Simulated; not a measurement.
Input file:

```yaml
crystal:
  periodic: [false, false, false]
  atoms:
    - {symbol: C, position_ang: [0.000000, 0.024827, 2.206349]}
    - {symbol: Ga, position_ang: [0.000000, 0.000404, 0.289386]}
    - {symbol: Si, position_ang: [0.000000, -0.064075, -1.611521]}
    - {symbol: H, position_ang: [0.000000, 1.461626, -1.405158]}
basis:
  gaussian: {orbitals: 6-31G}
magnetization: {spin_polarized: false, initial_magnetization: 2}
hamiltonian: {xc: {name: B3LYP}}
correlation: {method: qcisd_t, electrons: outside_noble_gas}
```

```sh
$ dft run in.yaml --threads 1 --pin off --events-out ev --progress --plain --max-ram 2393MiB
```

Question: One thing in this input was set wrong on purpose, beside settings that are merely unusual. What is the gravest fault, and what does the program do?

Answer: A method name that the input doesn't accept. How the run ends: refused.
```
Error: YAML parse error: error: line 12 column 23: unknown variant `qcisd_t`, expected one of mp2, rpa, ccsd, ccsd_t, bccd, bccd_t, ccsdt, ccsdt_q, ccsdt_q_b, ccsdtq, fci, sc_nevpt2, fic_nevpt4_sd, fic_mrcisd_q, fic_mrcisd_q_relaxed
  --> <input>:12:23
   |
10 | magnetization: {spin_polarized: false, initial_magnetization: 2}
11 | hamiltonian: {xc: {name: B3LYP}}
12 | correlation: {method: qcisd_t, electrons: outside_noble_gas}
   |                       ^ unknown variant `qcisd_t`, expected one of mp2, rpa, ccsd, ccsd_t, bccd, bccd_t, ccsdt, ccsdt_q, ccsdt_q_b, ccsdtq, fci, sc_nevpt2, fic_nevpt4_sd, fic_mrcisd_q, fic_mrcisd_q_relaxed
```

The CCSD(T)/6-31G run behind this (4 atoms in its input) lasted 0.03 s of wall time on one thread of Arm Neoverse V2. The host was shared with other jobs. The program was a development build.
